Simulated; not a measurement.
Pulling on the S1–O2 bond in SO (multiplicity 3 held). Energies count from the point at 1.490 Å.


Restricted levels (R-, RO-) in cc, def2 and unpolarised 6-31G sets keep to the state of the molecule at rest. Unrestricted levels (U-) break spin symmetry where that is lower. Active spaces are followed from rest. Left out are points that failed, MP2 points that dive below the minimum, coupled-cluster points behind a jump of the amplitudes or a sharp parting from full CI or MRCI, small-basis points behind a change of solution, and semi-empirical points at long bonds. Levels need not reach the same state.

Correlated levels freeze the cores.

Codes used: the program.

Energies in kcal/mol.

```csv
R (Å),RO-HF/cc-pV(D+d)Z,U-SCS-MP2/cc-pV(D+d)Z,U-CCSD(T)/cc-pV(D+d)Z,"CASSCF(12,8)/cc-pV(D+d)Z","FIC-MRCISD+Q on CASSCF(12,8)/cc-pV(D+d)Z"
1.192,92.0,113.0,115.9,116.2,116.3
1.341,10.9,21.6,23.3,24.8,23.6
1.490,0.0,0.0,0.0,0.0,0.0
1.639,19.0,21.3,6.8,3.3,5.4
1.788,left out,44.7,24.6,17.5,21.6
2.011,100.0,86.2,55.3,42.9,50.0
2.235,147.4,105.0,83.5,63.8,73.6
2.607,211.5,112.2,104.5,79.2,94.1
2.980,258.4,113.8,107.8,80.8,97.6
3.427,297.2,114.1,108.1,80.8,98.2
4.023,left out,114.5,108.5,80.8,98.4
4.768,350.9,114.7,108.7,80.9,98.6
5.960,367.7,114.8,108.7,81.0,98.6
```

Doubts at one or more of the structures used: a restricted determinant that unrestricted orbitals would lower (RO-HF/cc-pV(D+d)Z); a spin-contaminated determinant (U-SCS-MP2/cc-pV(D+d)Z, U-CCSD(T)/cc-pV(D+d)Z); T1 above 0.05 (U-CCSD(T)/cc-pV(D+d)Z); the program's own flag: large difference (U-CCSD(T)/cc-pV(D+d)Z).
